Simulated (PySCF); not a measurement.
The group X on ethyl-X is varied. All species are isolated molecules in the gas phase. One relaxed conformer stands for each flexible species; it need not be the lowest. Strings in code marks are SMILES.

Computed with B3LYP-D3(BJ)/def2-TZVP (PySCF 2.14.0). B3LYP has the VWN-RPA correlation part, as in Gaussian. Delta-SCF ions had no search for a lower state. 

```tsv
species	HOMO–LUMO gap (eV)	S1 oscillator strength	vertical ionisation energy (Delta-SCF) (eV)
X = H (`CC`)	10.47	0.000	12.25
X = ethyl (`CCCC` (C–C–C–C torsion 180°))	9.77	0.000	11.18
X = chloro (`CCCl`)	8.53	[?]	[?]
X = bromo (`CCBr`)	7.28	0.001	10.36
X = amino (`CCN`)	7.30	0.024	9.38
X = dimethylamino (`CCN(C)C` (C–C–N–C torsion 65°))	6.51	[?]	8.00
X = acetyl (`CCC(C)=O` (C–C–C–O torsion 7°))	6.37	0.000	9.46
X = carboxy	7.81	0.001	10.57
X = mercapto (`SCC` (C–C–S–H torsion 62°))	[?]	[?]	[?]
X = methylsulfinyl (`CC[S@](C)=O` (C–C–S–O torsion 44°))	6.93	0.004	8.74
X = selanyl (`CC[SeH]` (C–C–Se–H torsion 63°))	[?]	0.001	[?]
X = isocyano	[?]	0.000	11.21
```

Some entries are withheld; supply them.


- X = chloro (`CCCl`), S1 oscillator strength: 0.001
- X = chloro (`CCCl`), vertical ionisation energy (Delta-SCF) (eV): 10.93
- X = dimethylamino (`CCN(C)C` (C–C–N–C torsion 65°)), S1 oscillator strength: 0.021
- X = mercapto (`SCC` (C–C–S–H torsion 62°)), HOMO–LUMO gap (eV): 6.73
- X = mercapto (`SCC` (C–C–S–H torsion 62°)), S1 oscillator strength: 0.002
- X = mercapto (`SCC` (C–C–S–H torsion 62°)), vertical ionisation energy (Delta-SCF) (eV): 9.21
- X = selanyl (`CC[SeH]` (C–C–Se–H torsion 63°)), HOMO–LUMO gap (eV): 6.06
- X = selanyl (`CC[SeH]` (C–C–Se–H torsion 63°)), vertical ionisation energy (Delta-SCF) (eV): 8.85
- X = isocyano, HOMO–LUMO gap (eV): 8.65
